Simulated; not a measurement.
# Nudged elastic band run: FH5SSi

The input (input.yaml):

```yaml
crystal:
  periodic: [false, false, false]
  atoms:
    - { symbol: Si, position_ang: [0.334893, 0.053065, -0.144344] }
    - { symbol: F, position_ang: [0.15624, -0.177698, 1.481115] }
    - { symbol: H, position_ang: [1.807815, -0.026477, -0.428166] }
    - { symbol: H, position_ang: [-0.189577, 1.406172, -0.513853] }
    - { symbol: H, position_ang: [-0.383153, -1.040613, -0.875911] }
    - { symbol: S, position_ang: [-3.126264, 0.123365, 0.992733] }
    - { symbol: H, position_ang: [-3.159004, -1.223113, 0.796147] }
    - { symbol: H, position_ang: [-2.028748, 0.012501, 1.79278] }
basis:
  gaussian: { orbitals: def2-SVP }
hamiltonian:
  xc: pbe
  dispersion: d4
neb:
  order_check: false
  images: 5
  f_tol: 0.05
  max_iterations: 60
  final_atoms:
    - { symbol: Si, position_ang: [-0.42552399, -0.06114906, -0.49576067] }
    - { symbol: F, position_ang: [-0.24614841, 0.59627674, 2.51812551] }
    - { symbol: H, position_ang: [0.56805642, -0.91410076, 0.22956131] }
    - { symbol: H, position_ang: [-0.07905305, 1.39279422, -0.45130404] }
    - { symbol: H, position_ang: [-0.54211492, -0.52016617, -1.92185825] }
    - { symbol: S, position_ang: [-2.38921044, -0.17980146, 0.47340576] }
    - { symbol: H, position_ang: [-2.38139975, -1.53811596, 0.58907871] }
    - { symbol: H, position_ang: [-1.09240386, 0.35146445, 2.15925266] }
  initial_path:
    images:
      - { positions_ang: [[0.334893, 0.053065, -0.144344], [0.15624, -0.177698, 1.481115], [1.807815, -0.026477, -0.428166], [-0.189577, 1.406172, -0.513853], [-0.383153, -1.040613, -0.875911], [-3.126264, 0.123365, 0.992733], [-3.159004, -1.223113, 0.796147], [-2.028748, 0.012501, 1.79278]] }
      - { positions_ang: [[0.22254109, 0.03864373, -0.09679699], [0.10550071, -0.12025167, 1.63348597], [1.66288795, -0.00933957, -0.44950614], [-0.36010634, 1.3372021, -0.50136745], [-0.48263774, -1.0882034, -0.74896687], [-2.86220908, 0.07708348, 0.92224257], [-3.13434635, -1.1114936, 0.52570035], [-1.73942824, 0.00356094, 1.81570956]] }
      - { positions_ang: [[0.11018918, 0.02422246, -0.04924999], [0.05476141, -0.06280533, 1.78585695], [1.5179609, 0.00779785, -0.47084627], [-0.53063568, 1.2682322, -0.4888819], [-0.58212247, -1.1357938, -0.62202275], [-2.59815416, 0.03080195, 0.85175215], [-3.10968869, -0.9998742, 0.2552537], [-1.45010849, -0.00537913, 1.83863911]] }
      - { positions_ang: [[-0.00216273, 0.00980119, -0.00170298], [0.00402212, -0.005359, 1.93822792], [1.37303385, 0.02493528, -0.49218641], [-0.70116501, 1.19926229, -0.47639634], [-0.68160721, -1.1833842, -0.49507862], [-2.33409925, -0.01547957, 0.78126172], [-3.08503104, -0.8882548, -0.01519296], [-1.16078873, -0.01431919, 1.86156867]] }
      - { positions_ang: [[-0.14328315, -0.01384889, -0.16638888], [-0.07936806, 0.19518625, 2.13152712], [1.10470804, -0.28807674, -0.25160383], [-0.49379436, 1.26377294, -0.46803224], [-0.63510978, -0.96231152, -0.97067183], [-2.35246964, -0.07025354, 0.67864307], [-2.85048728, -1.10487518, 0.18623093], [-1.13799378, 0.10760869, 1.96079667]] }
      - { positions_ang: [[-0.28440357, -0.03749898, -0.33107477], [-0.16275823, 0.39573149, 2.32482632], [0.83638223, -0.60108875, -0.01102126], [-0.2864237, 1.32828358, -0.45966814], [-0.58861235, -0.74123885, -1.44626504], [-2.37084004, -0.1250275, 0.57602441], [-2.61594351, -1.32149557, 0.38765482], [-1.11519882, 0.22953657, 2.06002466]] }
      - { positions_ang: [[-0.42552399, -0.06114906, -0.49576067], [-0.24614841, 0.59627674, 2.51812551], [0.56805642, -0.91410076, 0.22956131], [-0.07905305, 1.39279422, -0.45130404], [-0.54211492, -0.52016617, -1.92185825], [-2.38921044, -0.17980146, 0.47340576], [-2.38139975, -1.53811596, 0.58907871], [-1.09240386, 0.35146445, 2.15925266]] }
```

Run as:

```bash
$ dft run input.yaml --threads 1 --pin off --max-ram 2048MiB --backend cpu --events-out ev --progress --plain --runs-dir out
```

Output, in part (warnings, iteration lines, the closing report on the highest movable image, with atoms numbered from 0):

```
NEB end point (image 0): max|allowed force component| = 1.296e-2 eV/Å (the criterion of neb.relax_end_points is 1.000e-2)
NEB end point (image 6): max|allowed force component| = 1.430e-2 eV/Å (the criterion of neb.relax_end_points is 1.000e-2)
NEB iter   1: max|band force component| = 6.282e0 eV/Å  barrier→ = 3.4071 eV  barrier← = 2.9013 eV  Δτ_max = 0.1960 Å  (169 SCF iters)
NEB iter   2: max|band force component| = 2.361e0 eV/Å  barrier→ = 2.2087 eV  barrier← = 1.7028 eV  Δτ_max = 0.2000 Å  (144 SCF iters)
NEB iter   3: max|band force component| = 1.463e0 eV/Å  barrier→ = 1.6077 eV  barrier← = 1.1018 eV  Δτ_max = 0.2000 Å  (142 SCF iters)
NEB iter   4: max|band force component| = 1.154e0 eV/Å  barrier→ = 1.4557 eV  barrier← = 0.9499 eV  Δτ_max = 0.1941 Å  (139 SCF iters)
NEB iter   5: max|band force component| = 6.957e-1 eV/Å  barrier→ = 1.4650 eV  barrier← = 0.9591 eV  Δτ_max = 0.1946 Å  (137 SCF iters)
NEB iter   6: max|band force component| = 3.300e0 eV/Å  barrier→ = 1.4418 eV  barrier← = 0.9359 eV  Δτ_max = 0.0981 Å  (138 SCF iters)
NEB iter   7: max|band force component| = 1.334e0 eV/Å  barrier→ = 1.3959 eV  barrier← = 0.8901 eV  Δτ_max = 0.1722 Å  (131 SCF iters)
NEB iter   8: max|band force component| = 3.593e-1 eV/Å  barrier→ = 1.3680 eV  barrier← = 0.8621 eV  CI = image 3  Δτ_max = 0.1546 Å  (131 SCF iters)
NEB iter   9: max|band force component| = 2.936e-1 eV/Å  barrier→ = 1.3599 eV  barrier← = 0.8540 eV  CI = image 3  Δτ_max = 0.0897 Å  (138 SCF iters)
NEB iter  10: max|band force component| = 1.132e-1 eV/Å  barrier→ = 1.3586 eV  barrier← = 0.8527 eV  CI = image 3  Δτ_max = 0.0446 Å  (131 SCF iters)
NEB iter  11: max|band force component| = 1.501e-1 eV/Å  barrier→ = 1.3574 eV  barrier← = 0.8516 eV  CI = image 3  Δτ_max = 0.0185 Å  (134 SCF iters)
NEB iter  12: max|band force component| = 3.932e-2 eV/Å  barrier→ = 1.3570 eV  barrier← = 0.8511 eV  CI = image 3  Δτ_max = 0.0117 Å  (134 SCF iters)
NEB iter  13: max|band force component| = 4.529e-2 eV/Å  barrier→ = 1.3566 eV  barrier← = 0.8508 eV  CI = image 3  Δτ_max = 0.0000 Å  (154 SCF iters)
Total energy: -21491.34691000 eV, -789.7924315843 hartree
Atom 0 at    -0.240764     0.036195    -0.174271 Å, force    -0.002824    -0.015006    -0.008525 eV/Å
Atom 1 at    -0.142722     0.124048     1.810129 Å, force    -0.003399     0.016688     0.005257 eV/Å
Atom 2 at     1.175150    -0.454489     0.002293 Å, force    -0.001642    -0.003493    -0.000627 eV/Å
Atom 3 at    -0.258817     1.488712    -0.533600 Å, force    -0.001705    -0.006038     0.007984 eV/Å
Atom 4 at    -0.703514    -0.807923    -1.340764 Å, force     0.001400     0.010436    -0.000349 eV/Å
Atom 5 at    -2.535657    -0.006332     0.727900 Å, force     0.013915    -0.006648     0.014279 eV/Å
Atom 6 at    -2.599115    -1.366181     0.807705 Å, force    -0.002092     0.003104    -0.007279 eV/Å
Atom 7 at    -1.282359     0.113171     1.801108 Å, force    -0.003653     0.000957    -0.010739 eV/Å
Dipole moment:    -0.110620    -0.180246     0.032134 e Å
```

The run converged. The band force fell under the threshold earlier too, but the program's further tests of the path sent the band on. A vibrational analysis at the climbing image gives one clearly imaginary mode, 498i cm⁻¹: a first-order saddle point. The orbitals stay closed-shell, which can raise the energy where a bond breaks towards radicals; this wasn't checked here.

Final band (atoms are numbered from 1 in the order of the input):

| image | path coordinate (Å) | energy (eV) | Si1–F2 (Å) | S6–H8 (Å) | Si1–S6 (Å) |
| --- | --- | --- | --- | --- | --- |
| 0 | 0.00 | 0.00 | 1.65 | 1.36 | 3.64 |
| 1 | 0.65 | 0.07 | 1.66 | 1.37 | 3.35 |
| 2 | 1.31 | 0.61 | 1.72 | 1.40 | 2.86 |
| 3 | 1.97 | 1.36 | 1.99 | 1.65 | 2.47 |
| 4 | 2.54 | 0.96 | 2.45 | 1.91 | 2.28 |
| 5 | 3.12 | 0.58 | 2.91 | 2.08 | 2.21 |
| 6 | 3.70 | 0.51 | 3.09 | 2.19 | 2.19 |

The run took 2 min on 1 thread of Arm Neoverse V2, on a shared host, peak memory 0.15 GiB.
